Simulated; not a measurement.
Input for the program: R-revPBE/def2-TZVPPD on H2S (SMILES S). Files ending in .json are basis or fitting sets from the Basis Set Exchange.

Input:
```yaml
crystal:
  periodic: [false, false, false]
  atoms:
    - {symbol: S, position_ang: [-0.36782190, 0.44285444, 3.66211027]}
    - {symbol: H, position_ang: [-0.41587262, 1.04363230, 2.46287478]}
    - {symbol: H, position_ang: [0.95794682, 0.62679201, 3.76706892]}
basis:
  gaussian:
    orbitals: def2-TZVPPD.json
hamiltonian:
  xc: {name: revPBE}
scf: {lower_state_search: off}
```

The head of its log:

```
WARN dft: RAYON_NUM_THREADS=2 ignored (pool sized by the plan → 2); use --threads N
Functional definition: revPBE
these checks for a lower state are left out or cut short: stability, starts, cluster_reference, orbital_swaps, neighbouring_geometries, increment
integrals: 0.01 GiB planned
436 factors; their error is unknown
mean field: 0.16 GiB planned
mean field evaluation 1: about -10865.7160 eV, gradient 1.6e1 eV
mean field evaluation 2: about -10865.6788 eV, gradient 1.8e1 eV
```

**Question.** Predict the final total energy.

**Answer.** -399.3351 hartree.
